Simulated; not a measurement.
The input, for the program:

```yaml
crystal:
  periodic: [false, false, false]
  atoms:
    - {symbol: N, position_ang: [0.000000, 0.000000, 2.898242]}
    - {symbol: C, position_ang: [0.000000, 0.000000, -0.914758]}
    - {symbol: H, position_ang: [0.000000, 0.000000, -1.983483]}
basis:
  gaussian: {orbitals: cc-pVDZ}
correlation: {method: sc_nevpt2, electrons: valence, active_space: {window: {electrons: 8, orbitals: 4}}}
```

```sh
$ dft run in.yaml --threads 1 --pin off --events-out ev --progress --plain --max-ram 2393MiB
```

Output:

```
313 factors; integrals over basis functions are off by at most 7.4e-4 eV
mean field evaluation 1: about -2505.7960 eV, gradient 2.9e1 eV
mean field evaluation 2: about -2505.7957 eV, gradient 2.9e1 eV
mean field evaluation 4: about -2507.5900 eV, gradient 1.9e1 eV
mean field evaluation 8: about -2507.5900 eV, gradient 1.9e1 eV
mean field evaluation 16: about -2511.3327 eV, gradient 1.9e-3 eV
mean field evaluation 32: about -2511.3386 eV, gradient 1.6e-2 eV
mean field evaluation 64: about -2511.1439 eV, gradient 1.3e-5 eV
mean field evaluation 96: about -2511.3231 eV, gradient 2.2e-3 eV
mean field evaluation 128: about -2511.3127 eV, gradient 3.4e-1 eV
mean field evaluation 160: about -2511.1754 eV, gradient 2.1e-1 eV
mean field evaluation 192: about -2511.1160 eV, gradient 8.6e-1 eV
mean field evaluation 224: about -2511.2937 eV, gradient 1.1e-1 eV
mean field evaluation 256: about -2509.3110 eV, gradient 1.8e1 eV
mean field evaluation 288: about -2511.3265 eV, gradient 1.1e-1 eV
mean field evaluation 320: about -2510.7201 eV, gradient 5.7e0 eV
mean field evaluation 352: about -2511.3212 eV, gradient 8.0e-2 eV
mean field evaluation 384: about -2511.1444 eV, gradient 2.5e-2 eV
mean field -2511.33872311 eV, -92.2899958276 hartree, gradient 1.3e-6 eV, S^2 0.000000; 25 other end points of the search recorded, 0 dependent functions left out; unrestricted orbitals would lower it
reference -2511.33265137 eV, -92.2897726953 hartree; 7, 7 occupied and 26, 26 virtual orbitals, 313 factors
state -2511.33872311 eV, -92.2899958276 hartree
state -2511.33872311 eV, -92.2899958276 hartree; corrected -2518.13830676 eV, -92.5398759179 hartree
WARN: 4 active orbitals are nearly empty or full. The corrections depend on them more than the energy does, and are more stable in an active space without them
Total energy: -2518.13830676 eV, -92.5398759179 hartree
```

Ran on 1 thread of Arm Neoverse V1, shared host: 2.9 s wall, 0.15 GiB peak host memory.
